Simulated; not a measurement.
The input, for the program:

```yaml
crystal:
  periodic: [false, false, false]
  atoms:
    - {symbol: Si, position_ang: [-1.584866, -0.010911, 0.003926]}
    - {symbol: Br, position_ang: [0.634735, 0.004370, -0.001572]}
    - {symbol: H, position_ang: [-2.062066, 1.390643, 0.006932]}
    - {symbol: H, position_ang: [-2.044541, -0.718097, 1.220754]}
    - {symbol: H, position_ang: [-2.050590, -0.714937, -1.212434]}
basis:
  gaussian: {orbitals: cc-pVDZ}
total_charge: 1
magnetization: {spin_polarized: false, initial_magnetization: 1}
correlation: {active_space: {ras: {orbitals: [6, 1, 34], electrons: 33, max_holes: 2, max_particles: 2}, fixed_orbitals: true}}
accuracy: high
scf: {omitted_lower_state_checks: [cluster_reference]}
```

```sh
$ dft run in.yaml --threads 1 --pin off --events-out ev --progress --plain --max-ram 2393MiB
```

Problem. How does this run end?

Solution. Stopped by an error. The settings were drawn as a stress test.
```
these checks for a lower state are left out or cut short: cluster_reference
1282 factors; integrals over basis functions are off by at most 4.6e-9 eV
mean field evaluation 1: about -77896.7308 eV, gradient 1.3e1 eV
mean field evaluation 2: about -77896.7446 eV, gradient 1.3e1 eV
mean field evaluation 4: about -77898.3784 eV, gradient 4.1e0 eV
mean field evaluation 8: about -77898.7099 eV, gradient 1.2e-1 eV
mean field evaluation 16: about -77898.7101 eV, gradient 2.4e-1 eV
mean field evaluation 32: about -77898.7102 eV, gradient 1.1e-5 eV
mean field evaluation 64: about -77896.3059 eV, gradient 9.6e0 eV
mean field evaluation 96: about -77898.7102 eV, gradient 2.8e-8 eV
mean field evaluation 128: about -77898.7102 eV, gradient 9.9e-8 eV
mean field evaluation 160: about -77898.7089 eV, gradient 6.5e-1 eV
mean field evaluation 192: about -77896.7309 eV, gradient 1.3e1 eV
mean field -77898.71023697 eV, -2862.7247995665 hartree, gradient 1.2e-11 eV, S^2 0.750000; 11 other end points of the search recorded, 0 dependent functions left out
reference -77898.71023697 eV, -2862.7247995665 hartree; 26, 25 occupied and 34, 35 virtual orbitals, 1282 factors
Error: 1 states are sought, and the space of determinants holds 0 states of this symmetry and spin
```

The run behind this (5 atoms in its input) lasted 22 s of wall time on one thread of Arm Neoverse V1. The host was shared, and the program was a development build.
